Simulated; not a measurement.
**H3NOSi−: structure from calculated spectroscopic constants**

These gas-phase data were calculated for one isomer of H3NOSi− at B3LYP-D3(BJ)/def2-SVPD (harmonic, unscaled wavenumbers; equilibrium rotational constants with average atomic masses):

```
rotational constants            : 24.43, 7.866, 6.157 GHz
all wavenumbers above 1500 cm⁻¹ : 3806, 3546, 1816
```

Candidates:

(1) the doublet with the links of `[NH-][SiH]O`
(2) the doublet with the links of `N[SiH][O-]`

Which structure fits?

Candidate (1). 1 mode lies between 3250 and 3800 cm⁻¹, one for each N–H bond, while (2) has 2.

The same quantities for all candidates:

```tsv
	rotational constants (GHz)	wavenumbers above 1500 cm⁻¹	E above the lowest, B3LYP-D3(BJ)/def2-SVPD (kcal/mol)
(1)	24.43, 7.866, 6.157	3806, 3546, 1816	12.7
(2)	29.13, 6.884, 5.914	3564, 3455, 1912, 1532	0.0
```

Each candidate is one conformer. Open shells are spin-unrestricted. Programs: an electronic-structure code.

Cost: 4 timed runs behind this (inputs of 6 atoms) needed 21 to 33 s of wall time each, on 2 threads of Arm Neoverse V2. The hosts were shared with other jobs. The program was a development build.
